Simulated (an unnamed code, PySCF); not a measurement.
Wanted: the gas-phase enthalpy of formation of C=C(C)CCC at 298 K. Reaction (SMILES): C=C(C)CCC + 4 C (CH4) → C=C (C2H4) [ethene] + 4 CC (C2H6) [ethane]; bond separation energy.

Geometries: B3LYP-D3(BJ)/def2-TZVP minima from the unnamed code, one conformer each, not searched for the lowest. Cores are frozen in the correlated levels unless marked. Open shells are spin-unrestricted. No spin-orbit coupling. Non-relativistic. CBS(X,Y): correlation extrapolated as X^-3; Hartree-Fock from the larger set. The bracket is a focal-point correction in the basis named. Thermal terms are rigid-rotor harmonic-oscillator values from B3LYP-D3(BJ) frequencies (unnamed code or PySCF) at 298.15 K and 1 atm. 1 Eh = 627.5095 kcal/mol. PBE is always shown; the other two functionals were drawn at random. The atomisation route leaves out scalar relativity and anharmonic zero-point terms, the atoms' spin-orbit terms, and in the frozen-core level the core correlation. Atomic data: G2/97 table in ASE.

Tabulated enthalpies of formation of the partners: C (CH4) -17.8 kcal/mol, ATcT 1.112; C=C (C2H4) 12.6 kcal/mol, ATcT 1.112; CC (C2H6) -20.0 kcal/mol, ATcT 1.112. G2/97 and CRC values are older and not checked against later work.

```csv
level,computed ΔH of the reaction (kcal/mol),ΔHf by atomisation and measured atoms (kcal/mol)
PBE/def2-TZVPD (unnamed code),14.1,-34.7
PBE0-D4/def2-TZVPD (unnamed code + dftd4),16.0,-23.4
wB97X-V/def2-TZVPD (unnamed code),15.2,-10.2
"RI-MP2/CBS(cc-pVTZ,cc-pVQZ)+[CCSD(T)-MP2]/cc-pVTZ (unnamed code)",16.3,-11.1
```

### Question
Derive ΔHf from the reaction at each level, and compare how far the levels part by the two routes.

### Answer

The partners sum to 3.8 kcal/mol (products minus other reactants), so ΔHf = (3.8 - ΔH):
- PBE/def2-TZVPD: -10.3; errors +3.9 by the reaction, -20.5 by atomisation
- PBE0-D4/def2-TZVPD: -12.2; errors +2.0 by the reaction, -9.2 by atomisation
- wB97X-V/def2-TZVPD: -11.4; errors +2.8 by the reaction, +4.0 by atomisation
- RI-MP2/CBS(cc-pVTZ,cc-pVQZ)+[CCSD(T)-MP2]/cc-pVTZ: -12.5; errors +1.7 by the reaction, +3.1 by atomisation
All levels span 2.2 kcal/mol by the reaction and 24.5 by atomisation; without PBE they span 1.1 and 13.2. The errors are against the measured -14.2 kcal/mol (CRC Handbook).
